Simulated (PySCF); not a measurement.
# Structure elucidation problem

An unknown has the formula C6H8. Its calculated NMR data are:

$^{1}$H NMR (300 MHz, computed): δ 6.65 (m, 2H), 6.44 (m, 2H), 5.57 (m, 2H), 5.47 (m, 2H).

$^{13}$C{$^{1}$H} NMR (computed): δ 145.7 (CH), 142.6 (CH), 125.6 (CH2).

Theoretical values (PySCF 2.14.0 with density-fitted response routines): structure optimised with GFN2-xTB, shielding tensors at PBE0/pcSseg-1 (GIAO). Non-relativistic, averaged over atoms made equivalent by symmetry, fast rotation or ring inversion, isolated molecule, one computed conformer.

Scale: $^{1}$H, $^{13}$C against TMS (reference shieldings calculated alike).

Which of these isomers gave the spectra?
A. C1=C[C@@H]2C[C@@H]2C1
B. C=C/C=C/C=C
C. C#C/C=C\CC
D. CC=C=C=CC

Results:

B. 

1. Rings plus π bonds: 3 (no ring in the answer).
2. 3 carbon signals for 6 carbons: some carbons are equivalent by symmetry or fast rotation.
3. Carbon types of the structure: 4 × CH, 2 × CH2, which accounts for all hydrogens.
4. δC 145.7, 142.6: alkene CH; an sp2 carbon of a C=C bond.
5. δC 125.6: terminal =CH2 carbon; an sp2 carbon of a C=C bond.
6. δH 6.65, 6.44: hydrogen on an alkene CH; olefinic region.
7. δH 5.57, 5.47: hydrogen on a terminal =CH2 carbon; a vinylic proton, deshielded by the sp2 carbon and the C=C anisotropy.

The others: CC=C=C=CC would give 2 signals for carbon-bound and other non-exchanging H, not 4; C1=C[C@@H]2C[C@@H]2C1 would give 6 carbon signals, not 3; C#C/C=C\CC would give 6 carbon signals, not 3.

Shifts are as computed. Against solution values, carbons near 30 ppm lie about +3 ppm off and those near 130 ppm about +5 ppm. Of 1211 compounds with measured shifts, 218 miss one by over three times the rms of a fit or turn the order of signals round; such compounds aren't used in these exercises. No couplings were computed; multiplicities are counted from neighbouring protons, with m where these are inequivalent, close in shift, in a saturated or five-membered ring or joined by F or P, and br s for small geminal =CH2 splittings.

Cost: 4 timed runs behind this (PBE0/pcSseg-1 NMR shielding; inputs of 14 atoms) took 13 to 24 s of wall time each, on one thread of Arm Neoverse V1 or Intel Xeon at 2.6 GHz (where recorded). Some hosts were shared with other jobs, which can slow a run.
